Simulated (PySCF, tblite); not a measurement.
# C₄H₉N: dynamics, then NMR shifts and electronic excitations on frames, part 2 of 2

tblite 0.8.0 and PySCF 2.14.0. Atoms count from 0. The steps go on from the part before.

### Step 8. Excited states and response: 625 fs, PBE0/def2-SVPD

Job settings and geometry (Å):

```
{"job": {"kind": "uv", "xc": "PBE0", "basis": "def2-SVPD", "nstates": 5, "ntriplets": 0}, "charge": 0, "multiplicity": 1}
C      1.551200    -1.572100     0.195900
C      1.065200    -0.179500     0.695100
C     -0.249600     0.256700     0.081000
C     -1.450300    -0.593300     0.354500
N     -0.427600     1.234500    -0.703000
H      2.617500    -1.743600     0.488600
H      0.925300    -2.281800     0.777000
H      1.299800    -1.822800    -0.825800
H      1.906700     0.432400     0.381900
H      1.007100    -0.123600     1.807300
H     -1.243300    -1.573800    -0.059100
H     -1.750300    -0.553200     1.433000
H     -2.352900    -0.243700    -0.087900
H      0.366800     1.741400    -1.053300
```

With the program's defaults for keys left out, this is: TDDFT PBE0/def2-SVPD, vertical, gas phase, core orbitals frozen in the response.

Output:

```text
coarse grid: 10992 points
cycle   1  E = -212.0833221930  dE =  3.161e-01  |g| = 4.603e-01  |ddm| = 5.493e+00
cycle   2  E = -212.0316329654  dE =  5.169e-02  |g| = 6.776e-01  |ddm| = 4.180e+00
cycle   3  E = -212.1344904248  dE = -1.029e-01  |g| = 1.240e-01  |ddm| = 3.112e+00
cycle   4  E = -212.1380973936  dE = -3.607e-03  |g| = 2.846e-02  |ddm| = 2.387e-01
cycle   5  E = -212.1382925313  dE = -1.951e-04  |g| = 3.920e-03  |ddm| = 7.031e-02
cycle   6  E = -212.1382960985  dE = -3.567e-06  |g| = 1.125e-03  |ddm| = 1.332e-02
final grid: 104176 points
cycle   7  E = -212.1659701896  dE = -3.680e-05  |g| = 7.452e-03  |ddm| = 1.325e-01
cycle   8  E = -212.1659670538  dE =  3.136e-06  |g| = 8.269e-03  |ddm| = 4.865e-02
cycle   9  E = -212.1659849739  dE = -1.792e-05  |g| = 2.426e-04  |ddm| = 2.243e-02
cycle  10  E = -212.1659849875  dE = -1.361e-08  |g| = 1.001e-04  |ddm| = 9.123e-04
cycle  11  E = -212.1659849891  dE = -1.570e-09  |g| = 6.222e-05  |ddm| = 3.228e-04
cycle  12  E = -212.1659849899  dE = -8.543e-10  |g| = 1.808e-05  |ddm| = 2.093e-04
converged SCF energy = -212.1659849899

Static polarisability (au): isotropic 58.481, principal 48.756 60.281 66.406

Singlet excitations
state   eV       nm        f      main configurations
  1   5.0336    246.3   0.00145   H->L 0.95
  2   6.5381    189.6   0.02405   H->L+1 0.92
  3   7.3800    168.0   0.00900   H->L+2 0.55, H->L+3 0.32
  4   7.4867    165.6   0.02484   H->L+3 0.58, H->L+2 0.36
  5   7.7928    159.1   0.04456   H->L+4 0.67, H-1->L 0.19
```

It took 11 s on 1 thread of Arm Neoverse V2, shared host; peak memory 0.73 GiB.

This run: HOMO -6.96 eV, LUMO 0.05 eV; lowest singlet 5.03 eV.

### Step 9. NMR shieldings: 800 fs, PBE0/pcSseg-1

Job settings and geometry (Å):

```
{"job": {"kind": "nmr", "xc": "PBE0", "basis": "pcSseg-1", "pop": false}, "charge": 0, "multiplicity": 1}
C      1.708000    -1.568200     0.222100
C      1.252900    -0.113400     0.717300
C     -0.143200     0.270000     0.207700
C     -1.244600    -0.460200     0.775100
N     -0.413600     1.063600    -0.723700
H      2.818200    -1.651900     0.488400
H      1.257400    -2.412900     0.690600
H      1.605600    -1.669300    -0.870500
H      1.958500     0.704200     0.467600
H      1.287900    -0.251200     1.812100
H     -1.102100    -1.459700     0.355700
H     -1.089900    -0.543600     1.880800
H     -2.188000    -0.047600     0.404700
H      0.412400     1.504200    -1.047900
```

Method: GIAO PBE0/pcSseg-1 NMR shielding, non-relativistic, gas phase.

Output:

```text
coarse grid: 10992 points
cycle   1  E = -212.1961884275  dE =  3.864e-01  |g| = 4.683e-01  |ddm| = 3.104e+00
cycle   2  E = -212.1524348116  dE =  4.375e-02  |g| = 6.615e-01  |ddm| = 1.237e+00
cycle   3  E = -212.2479858996  dE = -9.555e-02  |g| = 1.190e-01  |ddm| = 7.679e-01
cycle   4  E = -212.2511855381  dE = -3.200e-03  |g| = 2.911e-02  |ddm| = 1.083e-01
cycle   5  E = -212.2513825759  dE = -1.970e-04  |g| = 3.518e-03  |ddm| = 3.119e-02
cycle   6  E = -212.2513850841  dE = -2.508e-06  |g| = 1.191e-03  |ddm| = 4.395e-03
final grid: 104176 points
cycle   7  E = -212.2803488605  dE = -2.727e-05  |g| = 7.594e-03  |ddm| = 2.473e-02
cycle   8  E = -212.2803459640  dE =  2.897e-06  |g| = 8.375e-03  |ddm| = 1.402e-02
cycle   9  E = -212.2803636742  dE = -1.771e-05  |g| = 3.016e-04  |ddm| = 7.118e-03
cycle  10  E = -212.2803636891  dE = -1.490e-08  |g| = 1.703e-04  |ddm| = 4.321e-04
cycle  11  E = -212.2803636949  dE = -5.829e-09  |g| = 7.185e-05  |ddm| = 2.057e-04
cycle  12  E = -212.2803636959  dE = -1.004e-09  |g| = 2.011e-05  |ddm| = 7.355e-05
cycle  13  E = -212.2803636960  dE = -9.737e-11  |g| = 3.217e-06  |ddm| = 1.822e-05
converged SCF energy = -212.2803636960

GIAO shielding tensors (ppm)
atom      isotropic    diamagn.    paramagn.     s11        s22        s33       span
  0 C      165.488     245.123     -79.635    151.719    158.915    185.830     34.111
  1 C      143.281     250.188    -106.907    122.591    128.624    178.629     56.038
  2 C        3.272     254.877    -251.605   -107.293    -17.196    134.306    241.599
  3 C      155.986     251.467     -95.481    132.059    151.366    184.533     52.474
  4 N      -55.434     324.952    -380.386   -312.199    -60.181    206.078    518.276
  5 H       29.144      26.332       2.812     24.943     26.728     35.759     10.816
  6 H       30.526      30.088       0.438     26.895     29.250     35.433      8.538
  7 H       30.212      29.334       0.878     26.546     28.199     35.891      9.344
  8 H       29.495      31.440      -1.946     25.968     28.558     33.958      7.991
  9 H       28.758      31.212      -2.454     26.478     27.365     32.431      5.953
 10 H       29.210      31.007      -1.797     25.685     30.079     31.867      6.181
 11 H       29.043      29.692      -0.649     25.344     29.175     32.609      7.265
 12 H       28.872      29.781      -0.908     25.457     27.318     33.842      8.384
 13 H       23.042      35.916     -12.874     15.439     25.428     28.260     12.821
```

It took 7.5 s on 1 thread of Arm Neoverse V2, shared host; peak memory 0.62 GiB.

In short: δ C2 183.7, C1 43.6, C3 30.9, C0 21.4, H13 8.67, H9 2.96 ppm.

### Step 10. Excited states and response: 800 fs, PBE0/def2-SVPD

The job, as its differences from that of step 9:

```diff
@@ -1,2 +1,2 @@
-{"job": {"kind": "nmr", "xc": "PBE0", "basis": "pcSseg-1", "pop": false}, "charge": 0, "multiplicity": 1}
+{"job": {"kind": "uv", "xc": "PBE0", "basis": "def2-SVPD", "nstates": 5, "ntriplets": 0}, "charge": 0, "multiplicity": 1}
 C      1.708000    -1.568200     0.222100
```

Method: TDDFT PBE0/def2-SVPD, vertical, gas phase, core orbitals frozen in the response.

Output:

```text
coarse grid: 10992 points
cycle   1  E = -212.0862281881  dE =  3.396e-01  |g| = 4.495e-01  |ddm| = 5.101e+00
cycle   2  E = -212.0389791800  dE =  4.725e-02  |g| = 6.543e-01  |ddm| = 3.812e+00
cycle   3  E = -212.1356843337  dE = -9.671e-02  |g| = 1.140e-01  |ddm| = 2.867e+00
cycle   4  E = -212.1386976873  dE = -3.013e-03  |g| = 2.753e-02  |ddm| = 2.043e-01
cycle   5  E = -212.1388799343  dE = -1.822e-04  |g| = 3.945e-03  |ddm| = 6.248e-02
cycle   6  E = -212.1388835231  dE = -3.589e-06  |g| = 1.230e-03  |ddm| = 1.229e-02
final grid: 104176 points
cycle   7  E = -212.1672566568  dE = -3.119e-05  |g| = 7.382e-03  |ddm| = 1.128e-01
cycle   8  E = -212.1672535477  dE =  3.109e-06  |g| = 8.206e-03  |ddm| = 4.288e-02
cycle   9  E = -212.1672712490  dE = -1.770e-05  |g| = 2.602e-04  |ddm| = 2.130e-02
cycle  10  E = -212.1672712647  dE = -1.572e-08  |g| = 1.131e-04  |ddm| = 8.331e-04
cycle  11  E = -212.1672712668  dE = -2.096e-09  |g| = 6.722e-05  |ddm| = 3.821e-04
cycle  12  E = -212.1672712678  dE = -9.982e-10  |g| = 1.770e-05  |ddm| = 1.952e-04
converged SCF energy = -212.1672712678

Static polarisability (au): isotropic 58.286, principal 49.105 58.711 67.043

Singlet excitations
state   eV       nm        f      main configurations
  1   5.6084    221.1   0.00128   H->L 0.91
  2   6.8517    181.0   0.02334   H->L+1 0.89
  3   7.6697    161.7   0.00999   H->L+2 0.85
  4   7.8014    158.9   0.10587   H-1->L 0.51, H-1->L+1 0.29, H->L+3 0.12
  5   7.9368    156.2   0.00751   H->L+3 0.64, H-1->L+1 0.24
```

It took 12 s on 1 thread of Arm Neoverse V2, shared host; peak memory 0.73 GiB.

In short: HOMO -7.34 eV, LUMO 0.15 eV; lowest singlet 5.61 eV.

### Step 11. Nuclear shieldings: 1000 fs, PBE0/pcSseg-1

Job settings and geometry (Å):

```
{"job": {"kind": "nmr", "xc": "PBE0", "basis": "pcSseg-1", "pop": false}, "charge": 0, "multiplicity": 1}
C      1.817200    -1.414400     0.760400
C      1.304600    -0.032600     0.678900
C     -0.110100     0.090900     0.168800
C     -1.187900    -0.305800     1.169700
N     -0.533200     0.583400    -0.957000
H      2.869500    -1.440300     1.018600
H      1.277000    -1.982100     1.511000
H      1.672600    -1.968700    -0.127900
H      1.983500     0.561100     0.028700
H      1.309400     0.506500     1.692200
H     -2.093800    -0.679600     0.804900
H     -0.689900    -1.146200     1.812600
H     -1.341600     0.604600     1.733300
H      0.224100     1.086500    -1.487000
```

Level: GIAO PBE0/pcSseg-1 NMR shielding, non-relativistic, gas phase.

Output:

```text
coarse grid: 10992 points
cycle   1  E = -212.1931861753  dE =  3.529e-01  |g| = 4.791e-01  |ddm| = 3.109e+00
cycle   2  E = -212.1351296458  dE =  5.806e-02  |g| = 7.150e-01  |ddm| = 1.139e+00
cycle   3  E = -212.2466748445  dE = -1.115e-01  |g| = 1.442e-01  |ddm| = 7.121e-01
cycle   4  E = -212.2514547452  dE = -4.780e-03  |g| = 3.226e-02  |ddm| = 1.260e-01
cycle   5  E = -212.2516960345  dE = -2.413e-04  |g| = 3.868e-03  |ddm| = 3.480e-02
cycle   6  E = -212.2516987507  dE = -2.716e-06  |g| = 1.646e-03  |ddm| = 4.781e-03
final grid: 104176 points
cycle   7  E = -212.2789386974  dE = -3.314e-05  |g| = 7.691e-03  |ddm| = 2.492e-02
cycle   8  E = -212.2789347046  dE =  3.993e-06  |g| = 8.706e-03  |ddm| = 1.333e-02
cycle   9  E = -212.2789537989  dE = -1.909e-05  |g| = 6.177e-04  |ddm| = 7.026e-03
cycle  10  E = -212.2789538548  dE = -5.586e-08  |g| = 3.443e-04  |ddm| = 7.208e-04
cycle  11  E = -212.2789538801  dE = -2.533e-08  |g| = 8.444e-05  |ddm| = 3.244e-04
cycle  12  E = -212.2789538816  dE = -1.510e-09  |g| = 2.068e-05  |ddm| = 7.418e-05
cycle  13  E = -212.2789538817  dE = -1.055e-10  |g| = 2.985e-06  |ddm| = 2.355e-05
converged SCF energy = -212.2789538817

GIAO shielding tensors (ppm)
atom      isotropic    diamagn.    paramagn.     s11        s22        s33       span
  0 C      178.028     246.257     -68.229    169.110    173.589    191.385     22.275
  1 C      142.033     250.520    -108.487    120.263    137.864    167.973     47.711
  2 C      -11.091     253.589    -264.680   -136.347    -19.221    122.296    258.642
  3 C      157.037     249.801     -92.764    139.156    153.828    178.128     38.973
  4 N      -97.005     324.415    -421.420   -392.169    -85.997    187.151    579.320
  5 H       30.607      27.677       2.930     26.240     27.847     37.735     11.496
  6 H       30.489      29.618       0.871     25.984     29.716     35.768      9.784
  7 H       31.603      30.671       0.932     27.809     29.426     37.574      9.765
  8 H       29.272      31.783      -2.512     25.526     28.659     33.631      8.105
  9 H       28.303      29.887      -1.584     25.673     27.294     31.941      6.268
 10 H       30.282      31.041      -0.759     27.300     28.069     35.476      8.176
 11 H       27.849      29.221      -1.372     23.580     29.533     30.434      6.853
 12 H       29.786      29.808      -0.023     26.909     27.871     34.577      7.669
 13 H       21.174      33.271     -12.097     13.254     24.777     25.492     12.238
```

Run time: 7.4 s. Hardware: 1 thread of Arm Neoverse V2, shared host; peak memory 0.62 GiB.

Key values: δ C2 198.0, C1 44.9, C3 29.9, C0 8.9, H13 10.54, H11 3.87 ppm.

### Step 12. Excited states and response: 1000 fs, PBE0/def2-SVPD

The job, as its differences from that of step 11:

```diff
@@ -1,2 +1,2 @@
-{"job": {"kind": "nmr", "xc": "PBE0", "basis": "pcSseg-1", "pop": false}, "charge": 0, "multiplicity": 1}
+{"job": {"kind": "uv", "xc": "PBE0", "basis": "def2-SVPD", "nstates": 5, "ntriplets": 0}, "charge": 0, "multiplicity": 1}
 C      1.817200    -1.414400     0.760400
```

Level: TDDFT PBE0/def2-SVPD, vertical, gas phase, core orbitals frozen in the response.

Output:

```text
coarse grid: 10992 points
cycle   1  E = -212.0835318948  dE =  3.056e-01  |g| = 4.602e-01  |ddm| = 5.192e+00
cycle   2  E = -212.0229042371  dE =  6.063e-02  |g| = 7.045e-01  |ddm| = 3.306e+00
cycle   3  E = -212.1345514659  dE = -1.116e-01  |g| = 1.388e-01  |ddm| = 2.483e+00
cycle   4  E = -212.1391167972  dE = -4.565e-03  |g| = 2.930e-02  |ddm| = 2.463e-01
cycle   5  E = -212.1393231898  dE = -2.064e-04  |g| = 3.612e-03  |ddm| = 7.391e-02
cycle   6  E = -212.1393260039  dE = -2.814e-06  |g| = 1.224e-03  |ddm| = 1.036e-02
final grid: 104176 points
cycle   7  E = -212.1659500836  dE = -3.699e-05  |g| = 7.595e-03  |ddm| = 1.088e-01
cycle   8  E = -212.1659460248  dE =  4.059e-06  |g| = 8.587e-03  |ddm| = 3.734e-02
cycle   9  E = -212.1659654358  dE = -1.941e-05  |g| = 3.902e-04  |ddm| = 1.736e-02
cycle  10  E = -212.1659654516  dE = -1.586e-08  |g| = 2.925e-04  |ddm| = 1.479e-03
cycle  11  E = -212.1659654697  dE = -1.810e-08  |g| = 9.066e-05  |ddm| = 8.429e-04
cycle  12  E = -212.1659654715  dE = -1.788e-09  |g| = 1.910e-05  |ddm| = 2.065e-04
cycle  13  E = -212.1659654716  dE = -9.197e-11  |g| = 3.170e-06  |ddm| = 3.796e-05
converged SCF energy = -212.1659654716

Static polarisability (au): isotropic 58.628, principal 48.464 60.533 66.886

Singlet excitations
state   eV       nm        f      main configurations
  1   5.1059    242.8   0.00230   H->L 0.94
  2   6.7685    183.2   0.02981   H->L+1 0.89
  3   7.4512    166.4   0.08348   H-1->L 0.41, H->L+2 0.30, H->L+3 0.16
  4   7.5535    164.1   0.05583   H->L+2 0.42, H-1->L 0.32
  5   7.7459    160.1   0.00178   H->L+3 0.74, H->L+2 0.18
```

Run time: 12 s. Hardware: 1 thread of Arm Neoverse V2, shared host; peak memory 0.73 GiB.

This run: HOMO -7.19 eV, LUMO -0.19 eV; lowest singlet 5.11 eV.

### Step 13. Comparing the runs: NMR shifts

Shifts (ppm) of some atoms, chosen among heavy atoms and hydrogens apart, with basis size and wall time:

| frame | C2 | C1 | C3 | C0 | H13 | H5 | N4 | functions | time |
| --- | --- | --- | --- | --- | --- | --- | --- | --- | --- |
| 250 fs | 181.1 | 35.1 | 32.8 | 14.3 | 10.66 | 2.15 | 337.2 | 130 | 7.2 s |
| 425 fs | 176.0 | 39.3 | 25.1 | 23.7 | 11.87 | 3.29 | 349.1 | 130 | 7 s |
| 625 fs | 181.9 | 39.2 | 25.4 | 17.3 | 10.85 | 2.04 | 358.5 | 130 | 7.3 s |
| 800 fs | 183.7 | 43.6 | 30.9 | 21.4 | 8.67 | 2.57 | 323.2 | 130 | 7.5 s |
| 1000 fs | 198.0 | 44.9 | 29.9 | 8.9 | 10.54 | 1.11 | 364.7 | 130 | 7.4 s |

### Step 14. Run by run: electronic excitations

Excitations and ground-state properties, with basis size and wall time:

| frame | lowest singlet (eV) | brightest (eV) | f | gap (eV) | α (Å³) | μ (D) | functions | time |
| --- | --- | --- | --- | --- | --- | --- | --- | --- |
| 250 fs | 5.15 | 7.76 | 0.070 | 7.11 | 8.60 | 2.29 | 172 | 12 s |
| 425 fs | 4.90 | 6.36 | 0.029 | 6.91 | 8.65 | 1.97 | 172 | 11 s |
| 625 fs | 5.03 | 7.79 | 0.045 | 7.01 | 8.67 | 2.25 | 172 | 11 s |
| 800 fs | 5.61 | 7.80 | 0.106 | 7.50 | 8.64 | 2.63 | 172 | 12 s |
| 1000 fs | 5.11 | 7.45 | 0.083 | 7.01 | 8.69 | 2.54 | 172 | 12 s |

### Step 15. What came out

What follows sums up all 2 parts.

| quantity | value |
| --- | --- |
| thermostat | 300 K |
| mean temperature, second half | 317 K |
| mean potential energy above the minimum | 0.54 eV |
| 13C shifts against TMS (PBE0/pcSseg-1, 250 fs) | 181.1, 35.1, 32.8, 14.3 ppm |
| 1H shifts against TMS (PBE0/pcSseg-1, 250 fs) | 10.66, 3.11, 2.30, 2.23, 2.15, 1.92, 1.28, 0.96, 0.22 ppm |
| 15N shifts against NH3 (PBE0/pcSseg-1, 250 fs) | 337.2 ppm |
| lowest singlet (PBE0/def2-SVPD, 250 fs) | 5.15 eV (241 nm), f = 0.001 |
| brightest single state of those computed | state 5, 7.76 eV, f = 0.070 |
| range of the shift of N4 | 323.2 to 364.7 ppm |
| range of the lowest singlet | 4.90 to 5.61 eV |

In words: In the second half the potential energy averages 0.54 eV above the minimum; equipartition over 36 harmonic modes at 300 K would give 0.47 eV. With 14 atoms the temperature swings widely (126 to 481 K). Shifts at one fixed geometry are not the observed spectrum, which averages over the motion. In the first frame run (250 fs): The largest span, 576 ppm, is at N4, where the paramagnetic term is -393 ppm. The first singlet state (HOMO→LUMO 0.95) lies at 5.15 eV and is dark; of the 5 states computed, the strongest absorption comes from state 5 at 7.76 eV (the last computed, so partners may be missing). States above −ε(HOMO) lie where TDDFT describes them poorly and they hang on the basis; the brightest is among them. In ppm, N4 moves most: its shift spreads over 41.6 ppm, from 323.2 (800 fs) to 364.7 (1000 fs). The lowest singlet runs from 4.90 eV (425 fs) to 5.61 eV (800 fs), while the orbital gap spans 6.91 to 7.50 eV. The lowest state need not be the same one in every run.
